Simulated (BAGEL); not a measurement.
# singlet C2H6B+: a chain of runs

We compute the energy (singlet C2H6B+, HF/6-31G*), then a single-point energy (doublet C2H6B, NEVPT2(3,3)/6-31G*), then a single-point energy (doublet C2H6B, CASPT2(3,3)/6-31G*) of C2H6B. 

Program for the calculation: BAGEL 1.2.2.

3 further runs of the same task are left out: 3 set aside as unsound or not needed.

## Step 1: The molecule

C2H6B+ has 9 atoms, charge +1, and is taken as a singlet. SMILES of the parent species: `[CH2]BC`. The B2–H6 distance was set to 1.383 Å, away from the relaxed value. That shape belongs to the parent species and isn't relaxed for this state.

Bond lengths: C1–B2 1.531 Å, B2–C3 1.561 Å, C1–H4 1.088 Å, C1–H5 1.087 Å, C3–H7 1.092 Å, C3–H8 1.097 Å, C3–H9 1.097 Å. Angles: C1–B2–C3 122.9°, B2–C1–H4 122.7°, B2–C1–H5 123.3°, B2–C3–H7 115.2°, B2–C3–H8 109.8°, B2–C3–H9 110.0°, H4–C1–H5 113.9°, H7–C3–H8 108.4°, H7–C3–H9 108.5°, H8–C3–H9 104.4°. A long bond or contact: B2–H6 1.383 Å.

## Step 2: A single-point energy at HF/6-31G(d) (density fitting with svp-jkfit, spherical functions) (run 1)

Input file hf.json:

```json
{ "bagel" : [

{
  "title" : "molecule",
  "basis" : "6-31gs.json",
  "df_basis" : "svp-jkfit",
  "geometry" : [
    { "atom" : "C", "xyz" : [    -1.75115818,     1.13093872,    -2.05426269 ] },
    { "atom" : "B", "xyz" : [     0.19885021,     0.74826918,     0.04824660 ] },
    { "atom" : "C", "xyz" : [     0.82850696,    -1.89904814,     1.18718453 ] },
    { "atom" : "H", "xyz" : [    -2.82168803,    -0.42184923,    -2.87497074 ] },
    { "atom" : "H", "xyz" : [    -2.19410998,     2.96699663,    -2.86136472 ] },
    { "atom" : "H", "xyz" : [     1.45338836,     2.84706138,     0.96942950 ] },
    { "atom" : "H", "xyz" : [    -0.23257426,    -3.47734740,     0.38537374 ] },
    { "atom" : "H", "xyz" : [     2.85259261,    -2.29418988,     0.96911014 ] },
    { "atom" : "H", "xyz" : [     0.52463899,    -1.87845013,     3.23810430 ] }
  ]
},

{ "title" : "hf", "charge" : 1 },

{ "title" : "print", "file" : "orbitals.molden", "orbitals" : true }

]}
```

The basis set 6-31G* is read from a file made from the Basis Set Exchange's data (not shown).

Started as:

```console
BAGEL_NUM_THREADS=1 BAGEL hf.json > hf.out
```

The log of the run:

```text
* using 1 threads per process

  ===============================================================
  ===============================================================

  *** Geometry ***

  { "atom" : "C", "xyz" : [     -1.751158,      1.130939,     -2.054263 ] },
  { "atom" : "B", "xyz" : [      0.198850,      0.748269,      0.048247 ] },
  { "atom" : "C", "xyz" : [      0.828507,     -1.899048,      1.187185 ] },
  { "atom" : "H", "xyz" : [     -2.821688,     -0.421849,     -2.874971 ] },
  { "atom" : "H", "xyz" : [     -2.194110,      2.966997,     -2.861365 ] },
  { "atom" : "H", "xyz" : [      1.453388,      2.847061,      0.969430 ] },
  { "atom" : "H", "xyz" : [     -0.232574,     -3.477347,      0.385374 ] },
  { "atom" : "H", "xyz" : [      2.852593,     -2.294190,      0.969110 ] },
  { "atom" : "H", "xyz" : [      0.524639,     -1.878450,      3.238104 ] },

  Number of auxiliary basis functions:      333

  Since a DF basis is specified, we compute 2- and 3-index integrals:
    o Being stored without compression. Storage requirement is 0.008 GB

  Number of basis functions:       54
  Number of electrons      :       23

    * METHOD: MOLECULE                             0.09

  *** RHF ***

  === Nuclear Repulsion ===
    60.1766983757

      * DIIS with orbital gradients will be used.

  === RHF iteration (6-31gs.json) ===
      0       -103.42171531          0.01876992           0.01
      1       -103.50946202          0.00637693           0.01
      2       -103.51894656          0.00187534           0.01
      3       -103.52003208          0.00033895           0.01
      4       -103.52007993          0.00012080           0.01
      5       -103.52008743          0.00002721           0.01
      6       -103.52008779          0.00000479           0.01
      7       -103.52008781          0.00000096           0.01
      8       -103.52008781          0.00000052           0.01
      9       -103.52008781          0.00000034           0.01
     10       -103.52008781          0.00000015           0.01
     11       -103.52008781          0.00000005           0.01
     12       -103.52008781          0.00000001           0.01
     13       -103.52008781          0.00000000           0.01
    * SCF iteration converged.

    * Permanent dipole moment:
           (    1.178640,    -0.798902,     1.375564) a.u.

    * METHOD: HF                                   0.26

    * METHOD: PRINT                                0.01

  ===============================================================
```

It took 0.48 s on 1 thread of Arm Neoverse V1, shared host; peak memory 0.14 GiB.

## Step 3: Doublet neutral C2H6B: the energy at NEVPT2(3,3)/6-31G(d) (density fitting with svp-jkfit, spherical functions) (run 2)

Input file calc.json:

```json
{ "bagel": [

{
  "title": "molecule",
  "basis": "6-31gs.json",
  "df_basis": "svp-jkfit",
  "geometry": [
    { "atom": "C", "xyz": [ -1.75115818,  1.13093872, -2.05426269 ] },
    { "atom": "B", "xyz": [  0.19885021,  0.74826918,  0.04824660 ] },
    { "atom": "C", "xyz": [  0.82850696, -1.89904814,  1.18718453 ] },
    { "atom": "H", "xyz": [ -2.82168803, -0.42184923, -2.87497074 ] },
    { "atom": "H", "xyz": [ -2.19410998,  2.96699663, -2.86136472 ] },
    { "atom": "H", "xyz": [  1.45338836,  2.84706138,  0.96942950 ] },
    { "atom": "H", "xyz": [ -0.23257426, -3.47734740,  0.38537374 ] },
    { "atom": "H", "xyz": [  2.85259261, -2.29418988,  0.96911014 ] },
    { "atom": "H", "xyz": [  0.52463899, -1.87845013,  3.23810430 ] }
  ]
},
{
  "title": "hf",
  "charge": 1
},
{
  "title": "casscf",
  "nstate": 1,
  "nact": 3,
  "nclosed": 10,
  "nspin": 1,
  "active": [11, 12, 15],
  "maxiter": 200,
  "natocc": true
},
{
  "title": "nevpt2",
  "nstate": 1,
  "nact": 3,
  "nclosed": 10,
  "nspin": 1,
  "active": [11, 12, 15],
  "maxiter": 200,
  "natocc": true,
  "ncore": 3
},
{
  "title": "print",
  "file": "orbitals.molden",
  "orbitals": true
}

]}
```

The basis set 6-31G* is read from a file made from the Basis Set Exchange's data (not shown).

Started as:

```console
BAGEL_NUM_THREADS=1 BAGEL calc.json > calc.out
```

The log of the run:

```text
* using 1 threads per process

  ===============================================================
  ===============================================================

  *** Geometry ***

  { "atom" : "C", "xyz" : [     -1.751158,      1.130939,     -2.054263 ] },
  { "atom" : "B", "xyz" : [      0.198850,      0.748269,      0.048247 ] },
  { "atom" : "C", "xyz" : [      0.828507,     -1.899048,      1.187185 ] },
[... 5 lines of this table left out ...]
  { "atom" : "H", "xyz" : [      0.524639,     -1.878450,      3.238104 ] },

  Number of auxiliary basis functions:      333

  Since a DF basis is specified, we compute 2- and 3-index integrals:
    o Being stored without compression. Storage requirement is 0.008 GB

  Number of basis functions:       54
  Number of electrons      :       23

    * METHOD: MOLECULE                             0.09

  *** RHF ***

  === Nuclear Repulsion ===
    60.1766983757

      * DIIS with orbital gradients will be used.

  === RHF iteration (6-31gs.json) ===
      0       -103.42171531          0.01876992           0.01
      1       -103.50946202          0.00637693           0.01
      2       -103.51894656          0.00187534           0.01
[... 10 lines of this table left out ...]
     13       -103.52008781          0.00000000           0.01
    * SCF iteration converged.

    * Permanent dipole moment:
           (    1.178640,    -0.798902,     1.375564) a.u.

    * METHOD: HF                                   0.26

  ---------------------------
      CASSCF calculation
  ---------------------------

    ==== Active orbitals : =====
         Orbital 11
         Orbital 12
         Orbital 15
    ============================

    * nstate   :      1
    * nclosed  :     10
    * nact     :      3
    * nvirt    :     41
  === CASSCF iteration (6-31gs.json) ===

    * Using the second-order algorithm

      0  0      -103.81197098     2.82e-02      0.01

      1  0      -103.85836892     1.10e-03      0.10
[... 19 lines of this table left out ...]
     11  0      -103.87541305     5.42e-09      0.07

    * Second-order optimization converged. *

     guess   0:   closed 1..                  open .1.

  === FCI iteration ===

      0  0      -103.85777244     5.06e-02      0.00
      1  0      -103.87540512     8.03e-04      0.00
      2  0      -103.87541284     1.09e-04      0.00
[... 4 lines of this table left out ...]
      7  0 *    -103.87541305     1.04e-15      0.00

     * ci vector, state   0, <S^2> = 0.7500
       2a.    -0.9933019806
       .a2    -0.1152955662

    * METHOD: CASSCF                               0.96

    * freezing 3 orbitals

  === DF-NEVPT2 calculation ===

    * 3-index integral transformation done
    * assembly done

      NEVPT2 correlation energy:   -0.2943293683      0.05

          (+0)     -0.2253486552
          (+0)'    -0.0116128524
          (+1)     -0.0088013618
          (+1)'    -0.0000159230
          (+2)     -0.0001046089
          (-1)     -0.0416360413
          (-1)'    -0.0006709183
          (-2)     -0.0061390074

      NEVPT2 total energy:       -104.1697424142

    * METHOD: NEVPT2                               0.09

    * METHOD: PRINT                                0.01

  ===============================================================
```

Run time: 1.6 s. Hardware: 1 thread of Arm Neoverse V1, shared host; peak memory 0.14 GiB.

## Step 4: Doublet neutral C2H6B: a single-point energy at CASPT2(3,3)/6-31G(d) (density fitting with svp-jkfit, spherical functions) (run 3)

Input file job.json:

```json
{ "bagel": [

{
  "title": "molecule",
  "basis": "6-31gs.json",
  "df_basis": "svp-jkfit",
  "geometry": [
    { "atom": "C", "xyz": [ -1.75115818,  1.13093872, -2.05426269 ] },
    { "atom": "B", "xyz": [  0.19885021,  0.74826918,  0.04824660 ] },
    { "atom": "C", "xyz": [  0.82850696, -1.89904814,  1.18718453 ] },
    { "atom": "H", "xyz": [ -2.82168803, -0.42184923, -2.87497074 ] },
    { "atom": "H", "xyz": [ -2.19410998,  2.96699663, -2.86136472 ] },
    { "atom": "H", "xyz": [  1.45338836,  2.84706138,  0.96942950 ] },
    { "atom": "H", "xyz": [ -0.23257426, -3.47734740,  0.38537374 ] },
    { "atom": "H", "xyz": [  2.85259261, -2.29418988,  0.96911014 ] },
    { "atom": "H", "xyz": [  0.52463899, -1.87845013,  3.23810430 ] }
  ]
},
{
  "title": "hf",
  "charge": 1
},
{
  "title": "casscf",
  "nstate": 1,
  "nact": 3,
  "nclosed": 10,
  "nspin": 1,
  "active": [11, 12, 15],
  "maxiter": 200,
  "natocc": true
},
{
  "title": "print",
  "file": "orbitals.molden",
  "orbitals": true
},
{
  "title": "smith",
  "method": "caspt2",
  "ms": true,
  "xms": true,
  "sssr": true,
  "shift": 0.2,
  "shift_imag": true,
  "ncore": 3
}

]}
```

The basis set 6-31G* is read from a file made from the Basis Set Exchange's data (not shown).

Started as:

```console
BAGEL_NUM_THREADS=1 BAGEL job.json > job.out
```

The log of the run:

```text
* using 1 threads per process

  ===============================================================
  ===============================================================

  *** Geometry ***

  { "atom" : "C", "xyz" : [     -1.751158,      1.130939,     -2.054263 ] },
  { "atom" : "B", "xyz" : [      0.198850,      0.748269,      0.048247 ] },
  { "atom" : "C", "xyz" : [      0.828507,     -1.899048,      1.187185 ] },
[... 5 lines of this table left out ...]
  { "atom" : "H", "xyz" : [      0.524639,     -1.878450,      3.238104 ] },

  Number of auxiliary basis functions:      333

  Since a DF basis is specified, we compute 2- and 3-index integrals:
    o Being stored without compression. Storage requirement is 0.008 GB

  Number of basis functions:       54
  Number of electrons      :       23

    * METHOD: MOLECULE                             0.10

  *** RHF ***

  === Nuclear Repulsion ===
    60.1766983757

      * DIIS with orbital gradients will be used.

[... 6 lines left out ...]
    * SCF iteration converged.
[... 1 line left out ...]
    * Permanent dipole moment:
[... 28 lines left out ...]
    * Second-order optimization converged. *
[... 11 lines left out ...]
     * ci vector, state   0, <S^2> = 0.7500
[... 16 lines left out ...]
    * Zeroth order energy : state  0       -1.0556495690
[... 3 lines left out ...]
      -------------------------------------------  CASPT2 iteration  ---------------------------------------------------
       #      aibj      arbs      arbi      airj      risj      airs      arst      rist         Etot      error   time
      ------------------------------------------------------------------------------------------------------------------

       0  -0.22489  -0.00765  -0.04474  -0.00975  -0.00016  -0.01108  -0.00066  -0.00002   -0.2989524  0.0016027   0.03
       1  -0.22503  -0.00771  -0.04481  -0.00986  -0.00018  -0.01126  -0.00069  -0.00002   -0.2995504  0.0002968   0.02
       2  -0.22504  -0.00771  -0.04481  -0.00986  -0.00018  -0.01126  -0.00069  -0.00002   -0.2995708  0.0000595   0.02
       3  -0.22504  -0.00771  -0.04482  -0.00986  -0.00018  -0.01126  -0.00069  -0.00002   -0.2995715  0.0000137   0.03
       4  -0.22504  -0.00771  -0.04482  -0.00986  -0.00018  -0.01126  -0.00069  -0.00002   -0.2995716  0.0000029   0.03
       5  -0.22504  -0.00771  -0.04482  -0.00986  -0.00018  -0.01126  -0.00069  -0.00002   -0.2995716  0.0000005   0.03

      ------------------------------------------------------------------------------------------------------------------

    * CASPT2 energy : state  0     -104.1766905291
        w/o shift correction       -104.1749846171
        reference weight              0.9039831530

    * METHOD: SMITH                                0.22

  ===============================================================
```

Run time: 1.6 s. Hardware: 1 thread of Arm Neoverse V1, shared host; peak memory 0.14 GiB.

## Step 5: Outcome

| quantity | value |
| --- | --- |
| run 1, HF/6-31G*: total energy | -103.52009 Eh |
| run 1, HF/6-31G*: HOMO energy | -17.77 eV |
| run 1, HF/6-31G*: LUMO energy | -7.89 eV |
| run 1, HF/6-31G*: HOMO–LUMO gap | 9.88 eV |
| doublet neutral C2H6B, run 2: total energy | -104.16974 Eh |
| doublet neutral C2H6B, run 3: total energy | -104.17669 Eh |
